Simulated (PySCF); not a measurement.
# H2O (water): B2PLYP/6-31G

Aim: the energy change on altering one bond length of H2O (water) at B2PLYP/6-31G, from 2 runs. Input form: a Python script.

The calculation is run with PySCF 2.14.0.

8 further runs of the same task are left out: 8 set aside as unsound or not needed.

### 1 The structure to begin with

The species is H2O (3 atoms), meant as a singlet with charge 0. As SMILES, `O`. Geometry: relaxed at PBE0-D4/def2-TZVP.

Bond lengths: O1–H2 0.960 Å, O1–H3 0.960 Å. Angles: H2–O1–H3 105.1°.

### 2 A single-point energy at B2PLYP/6-31G

The input, input.py:

```python
from pyscf import gto, dft, mp

mol = gto.Mole()
mol.atom = '''
O   -0.302700   0.200200  -0.140600
H    0.466500   0.548400   0.315300
H   -0.163800  -0.748600  -0.174700
'''
mol.max_memory = 1860
mol.basis = '6-31g'
mol.verbose = 3
mol.spin = 0
mol.charge = 0
mol.build()

myscf = dft.RKS(mol, xc='0.53*HF + 0.47*B88, 0.73*LYP')
myscf.grids.level = 5
myscf.conv_tol = 1e-10
myscf.kernel()
if not myscf.converged:
    myscf = myscf.newton().run(myscf.mo_coeff, myscf.mo_occ)

pt = mp.MP2(myscf, frozen=1).run()
e_final = myscf.e_tot + 0.27 * pt.e_corr
print('PT2 part  %.8f' % (0.27 * pt.e_corr))
print('Final energy', e_final)
```

Started as:

```bash
OMP_NUM_THREADS=1 python input.py
```

What it wrote:

```text
converged SCF energy = -76.2504250007724
E(RMP2) = -76.4066920324169  E_corr = -0.156267031644542
E(SCS-RMP2) = -76.4063807293948  E_corr = -0.155955728622373
PT2 part  -0.04219210
Final energy -76.29261709931642
```

Wall time 1.2 s (1 thread of Intel Xeon Platinum 8375C at 2.90GHz (Ice Lake), shared host); peak memory 0.16 GiB.

### 3 The distorted shape

The input, job.py:

```python
from pyscf import gto, dft, mp

mol = gto.M(
    atom=[
    ('O', (-0.469374, 1.338718, -0.099682)),
    ('H', (0.299826, 1.686918, 0.356218)),
    ('H', (-0.163800, -0.748600, -0.174700)),
],
    basis='6-31g',
    spin=0,
    verbose=3,
    max_memory=1860,
)

calc0 = dft.RKS(mol)
calc0.xc = '0.53*HF + 0.47*B88, 0.73*LYP'
calc0.conv_tol = 1e-10
calc0.grids.level = 5
calc0.kernel()
if not calc0.converged:
    calc0 = calc0.newton().run(calc0.mo_coeff, calc0.mo_occ)

pt = mp.MP2(calc0, frozen=1).run()
energy = calc0.e_tot + 0.27 * pt.e_corr
print('PT2 part  %.8f' % (0.27 * pt.e_corr))
print('Final energy', energy)
```

Started as:

```bash
OMP_NUM_THREADS=1 python job.py
```

What it wrote:

```text
converged SCF energy = -76.0413179927663
E(RMP2) = -76.3048844052078  E_corr = -0.263566412441508
E(SCS-RMP2) = -76.3170826505005  E_corr = -0.275764657734259
PT2 part  -0.07116293
Final energy -76.11248092412546
```

Wall time 1.4 s (1 thread of Intel Xeon Platinum 8375C at 2.90GHz (Ice Lake), shared host); peak memory 0.16 GiB.

### 4 Summary of results

Level: B2PLYP/6-31G, 1 core orbital frozen.

```
                                                         quantity         value
                                        first shape: total energy  -76.29262 Eh
                            first shape: dipole moment (SCF part)        2.53 D
                   first shape: HOMO energy (SCF part's orbitals)     -10.32 eV
                   first shape: LUMO energy (SCF part's orbitals)       3.16 eV
                 first shape: HOMO–LUMO gap (SCF part's orbitals)      13.49 eV
                                    distorted shape: total energy  -76.11248 Eh
                        distorted shape: dipole moment (SCF part)        2.28 D
               distorted shape: HOMO energy (SCF part's orbitals)      -9.64 eV
               distorted shape: LUMO energy (SCF part's orbitals)      -3.32 eV
             distorted shape: HOMO–LUMO gap (SCF part's orbitals)       6.32 eV
energy change with the O1–H3 bond stretched from 0.960 to 2.111 Å      4.902 eV
```

**Reading.** With the O1–H3 bond stretched from 0.960 to 2.111 Å the energy rises by 4.90 eV (473 kJ/mol). The first shape isn't relaxed at this level, so the change isn't measured from a minimum. A restricted reference can't describe the breaking bond well at this length.
